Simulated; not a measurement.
**Nudged elastic band run: BClFH₃**

The input (input.yaml):

```yaml
crystal:
  periodic: [false, false, false]
  atoms:
    - { symbol: B, position_ang: [0.000143, 0.133307, 0.123981] }
    - { symbol: Cl, position_ang: [-0.010684, 0.579997, 1.863689] }
    - { symbol: H, position_ang: [1.056871, 0.182664, -0.437014] }
    - { symbol: H, position_ang: [-1.060035, 0.113328, -0.432284] }
    - { symbol: F, position_ang: [0.068979, -1.946696, 0.519475] }
    - { symbol: H, position_ang: [0.065026, -1.7918, 1.442854] }
basis:
  gaussian: { orbitals: def2-SVP }
hamiltonian:
  xc: b3lyp
  dispersion: d4
neb:
  order_check: false
  images: 5
  f_tol: 0.03
  max_iterations: 60
  final_atoms:
    - { symbol: B, position_ang: [0.01438662, -0.34146806, -0.44909696] }
    - { symbol: Cl, position_ang: [0.00721638, 0.06767581, 2.55638133] }
    - { symbol: H, position_ang: [1.06316369, 0.22858667, -0.61506791] }
    - { symbol: H, position_ang: [-1.07000838, 0.15888659, -0.61088786] }
    - { symbol: F, position_ang: [0.0572792, -1.63596697, -0.15208853] }
    - { symbol: H, position_ang: [0.04826247, -1.20691404, 2.35146093] }
  initial_path:
    images:
      - { positions_ang: [[0.000143, 0.133307, 0.123981], [-0.010684, 0.579997, 1.863689], [1.056871, 0.182664, -0.437014], [-1.060035, 0.113328, -0.432284], [0.068979, -1.946696, 0.519475], [0.065026, -1.7918, 1.442854]] }
      - { positions_ang: [[-0.00066179, 0.09147219, 0.08502559], [-0.00780267, 0.3778444, 1.98140904], [1.0472987, 0.12912698, -0.48729056], [-1.0509638, 0.07955256, -0.48411725], [0.07030937, -1.80962525, 0.51099621], [0.0621202, -1.59757087, 1.47467796]] }
      - { positions_ang: [[-0.00146658, 0.04963737, 0.04607018], [-0.00492135, 0.1756918, 2.09912909], [1.03772639, 0.07558995, -0.53756712], [-1.0418926, 0.04577712, -0.5359505], [0.07163973, -1.6725545, 0.50251743], [0.0592144, -1.40334175, 1.50650193]] }
      - { positions_ang: [[-0.00227137, 0.00780256, 0.00711477], [-0.00204002, -0.02646081, 2.21684913], [1.02815409, 0.02205293, -0.58784368], [-1.0328214, 0.01200169, -0.58778375], [0.0729701, -1.53548374, 0.49403864], [0.05630859, -1.20911262, 1.53832589]] }
      - { positions_ang: [[0.0032813, -0.10862098, -0.14495581], [0.00104545, 0.00491807, 2.33002653], [1.03982396, 0.09089751, -0.59691842], [-1.04521706, 0.06096332, -0.59548512], [0.0677398, -1.56897815, 0.27866292], [0.05362655, -1.20837976, 1.8093709]] }
      - { positions_ang: [[0.00883396, -0.22504452, -0.29702638], [0.00413092, 0.03629694, 2.44320393], [1.05149382, 0.15974209, -0.60599317], [-1.05761272, 0.10992495, -0.60318649], [0.0625095, -1.60247256, 0.06328719], [0.05094451, -1.2076469, 2.08041592]] }
      - { positions_ang: [[0.01438662, -0.34146806, -0.44909696], [0.00721638, 0.06767581, 2.55638133], [1.06316369, 0.22858667, -0.61506791], [-1.07000838, 0.15888659, -0.61088786], [0.0572792, -1.63596697, -0.15208853], [0.04826247, -1.20691404, 2.35146093]] }
```

Command:

```bash
$ dft run input.yaml --threads 1 --pin off --max-ram 2048MiB --backend cpu --events-out ev --progress --plain --runs-dir out
```

Output, in part (warnings, iteration lines, the closing report on the highest movable image, with atoms numbered from 0):

```
NEB end point (image 0): max|allowed force component| = 1.064e-2 eV/Å (the criterion of neb.relax_end_points is 1.000e-2)
NEB end point (image 6): max|allowed force component| = 5.370e-3 eV/Å (the criterion of neb.relax_end_points is 1.000e-2)
NEB iter   1: max|band force component| = 4.425e0 eV/Å  barrier→ = 1.6083 eV  barrier← = 2.2073 eV  Δτ_max = 0.1941 Å  (163 SCF iters)
NEB iter   2: max|band force component| = 2.018e0 eV/Å  barrier→ = 0.4781 eV  barrier← = 1.0770 eV  Δτ_max = 0.1956 Å  (137 SCF iters)
NEB iter   3: max|band force component| = 1.280e0 eV/Å  barrier→ = 0.3398 eV  barrier← = 0.9388 eV  Δτ_max = 0.1025 Å  (145 SCF iters)
NEB iter   4: max|band force component| = 1.457e0 eV/Å  barrier→ = 0.3655 eV  barrier← = 0.9645 eV  Δτ_max = 0.0501 Å  (141 SCF iters)
NEB iter   5: max|band force component| = 8.695e-1 eV/Å  barrier→ = 0.3313 eV  barrier← = 0.9303 eV  Δτ_max = 0.1007 Å  (138 SCF iters)
NEB iter   6: max|band force component| = 3.555e-1 eV/Å  barrier→ = 0.2913 eV  barrier← = 0.8903 eV  CI = image 2  Δτ_max = 0.0557 Å  (143 SCF iters)
NEB iter   7: max|band force component| = 2.600e-1 eV/Å  barrier→ = 0.3245 eV  barrier← = 0.9234 eV  CI = image 2  Δτ_max = 0.0203 Å  (144 SCF iters)
NEB iter   8: max|band force component| = 1.331e-1 eV/Å  barrier→ = 0.3213 eV  barrier← = 0.9203 eV  CI = image 2  Δτ_max = 0.0082 Å  (129 SCF iters)
NEB iter   9: max|band force component| = 4.694e-2 eV/Å  barrier→ = 0.3207 eV  barrier← = 0.9196 eV  CI = image 2  Δτ_max = 0.0025 Å  (120 SCF iters)
NEB iter  10: max|band force component| = 2.570e-2 eV/Å  barrier→ = 0.3206 eV  barrier← = 0.9195 eV  CI = image 2  Δτ_max = 0.0000 Å  (232 SCF iters)
Total energy: -15958.87615389 eV, -586.4778813407 hartree
Atom 0 at     0.011684    -0.206037     0.020203 Å, force    -0.008682    -0.014132     0.022614 eV/Å
Atom 1 at     0.003668     0.209766     2.023200 Å, force    -0.001923    -0.004408    -0.006793 eV/Å
Atom 2 at     1.060795     0.146932    -0.434458 Å, force     0.007112     0.001449    -0.006138 eV/Å
Atom 3 at    -1.059843     0.080108    -0.429815 Å, force    -0.000833     0.005671    -0.003559 eV/Å
Atom 4 at     0.058082    -1.703089     0.406386 Å, force     0.002300     0.002278    -0.004254 eV/Å
Atom 5 at     0.045914    -1.256880     1.495184 Å, force     0.002027     0.009142    -0.001870 eV/Å
Dipole moment:     0.004040    -0.124067     0.122100 e Å
```

The run converged. A vibrational analysis at the climbing image gives one clearly imaginary mode, 892i cm⁻¹: a first-order saddle point. The orbitals stay closed-shell, which can raise the energy where a bond breaks towards radicals; this wasn't checked here.

Final band (atoms are numbered from 1 in the order of the input):

```csv
image,path coordinate (Å),energy (kcal/mol),B1–Cl2 (Å),F5–H6 (Å),B1–F5 (Å)
0,0.00,0.0,1.80,0.94,2.12
1,0.41,1.6,1.87,0.97,1.79
2,0.83,7.4,2.05,1.18,1.55
3,1.17,-1.6,2.27,1.54,1.41
4,1.51,-10.3,2.58,1.89,1.35
5,1.86,-13.3,2.86,2.21,1.34
6,2.20,-13.8,3.03,2.54,1.33
```

The run took 32 s on 1 thread of AMD EPYC 9B45 (Zen 5) (shared host), peak memory 0.13 GiB.
